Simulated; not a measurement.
Debugging a ladder of methods at one geometry of C3H4, SMILES C=C=C (Python API).

Input file `c3h4.xyz`:
```text
7

C    -1.00180    0.28450   -0.68660
C    -0.01140   -0.00910   -0.00430
C     1.00220   -0.34030    0.67760
H    -1.87470   -0.26560   -0.67860
H    -1.03860    1.21420   -1.33180
H     1.79760   -0.96940    0.26700
H     1.18790    0.01770    1.71090
```

The script, `methods_c3h4.py`:
```python
'''One geometry of C3H4, method by method.'''

import dft as az

config = {
    'basis': 'cc-pVDZ',
}


def main() -> None:
    molecule = az.Crystal.molecule_from_extxyz('c3h4.xyz')

    calculation = molecule.basis(gaussian=config['basis'])

    methods = ['mp2', 'ccsd', 'ccsd_t']
    reports = [calculation.correlation(m).run(threads=1, pin='off').report for m in methods]
    print(f'Hartree-Fock reference {reports[0]["reference_energy_ev"] / 27.211386246:.6f} Ha')
    best = reports[-1]['free_energy_ev'] - reports[-1]['reference_energy_ev']
    for method, each in zip(methods, reports):
        gained = each['free_energy_ev'] - each['reference_energy_ev']
        print(f'{method:8s} total {each["free_energy_ev"] / 27.211386246:.6f} Ha  correlation {gained:9.4f} eV  ({100 * gained / best:.1f} % of the last)')


if __name__ == '__main__':
    main()
```

`python methods_c3h4.py` gives:
```text
Traceback (most recent call last):
  File "methods_c3h4.py", line 25, in <module>
    main()
    ~~~~^^
  File "methods_c3h4.py", line 13, in main
    calculation = molecule.basis(gaussian=config['basis'])
                  ^^^^^^^^^^^^^^
AttributeError: 'Crystal' object has no attribute 'basis'
```

What is wrong, and how is it mended?

The fault: settings are called on the crystal, without .calculation(). The correction:

```diff
--- before
+++ after
@@ -12,3 +12,3 @@
 
-    calculation = molecule.basis(gaussian=config['basis'])
+    calculation = molecule.calculation().basis(gaussian=config['basis'])
```

The mended script runs so:

```console
$ python methods_c3h4.py
Hartree-Fock reference -115.860194 Ha
mp2      total -116.246130 Ha  correlation  -10.5019 eV  (88.6 % of the last)
ccsd     total -116.280470 Ha  correlation  -11.4363 eV  (96.5 % of the last)
ccsd_t   total -116.295658 Ha  correlation  -11.8496 eV  (100.0 % of the last)
```

Caveats:
- Total energies depend on the basis set; only differences at equal settings carry meaning.
- The geometry is a force-field or estimated start, not a minimum of this method, and the basis set is short of its limit. A lower total doesn't mark the better method: functionals have no common bound, and MP2 and coupled cluster aren't variational.
- Inner cores stay frozen, so this is valence correlation.
- Run time: 1.8 s on 1 thread of Intel(R) Xeon(R) 6975P-C (Granite Rapids) (shared host), peak memory 0.21 GiB.

(Lines on the test bed's own set-up are left out of the output.)
